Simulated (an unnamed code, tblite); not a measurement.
Scan of H₂Si, triplet (an excited state: the ground state is a singlet): symmetric bend, bond length relaxed. Scanned: H-Si-H angle. Other coordinates (Si-H bond length) were minimised at PBE0/def2-TZVP.

Computed with: UHF/aug-cc-pVQZ (unnamed code); GFN2-xTB, 300 K electronic temperature (tblite); MP2/aug-cc-pVQZ = MP2 on UHF/aug-cc-pVQZ, frozen core (unnamed code); CCSD(T)/aug-cc-pVQZ = CCSD(T) on UHF/aug-cc-pVQZ, frozen core run with the unnamed code.

Energies relative to the lowest point of each profile (at 121.6°, not listed), in mEh:

```
a / °   UHF/aug-cc-pVQZ  GFN2-xTB  MP2/aug-cc-pVQZ
------  ---------------  --------  ---------------
180                46.7      19.3             42.3
169.60             40.5      16.9             36.3
161.60             31.2      12.7             27.9
153.60             21.7       8.4             19.4
145.60             13.5       4.8             11.9
129.60              2.3       0.5              2.0
113.60              0.1       0.8              0.2
97.60               8.4       7.4              8.1
89.60              17.2      14.2             16.2
81.60              29.5      24.6             27.5
73.60              45.6      39.7             42.2
65.60              65.9      61.6             60.5
```

### Question
Predict the corresponding CCSD(T)/aug-cc-pVQZ column.

### Answer
180: 38.5; 169.60: 33.6; 161.60: 26.1; 153.60: 18.3; 145.60: 11.3; 129.60: 1.9; 113.60: 0.2; 97.60: 7.8; 89.60: 15.6; 81.60: 26.5; 73.60: 40.7; 65.60: 58.4 (mEh).

The scan ran from 180.0° to 60.0°; beyond the range shown the relaxed Si-H bond length jumps, from 1.52 Å at 65.6° to 1.62 Å at 60.0°.
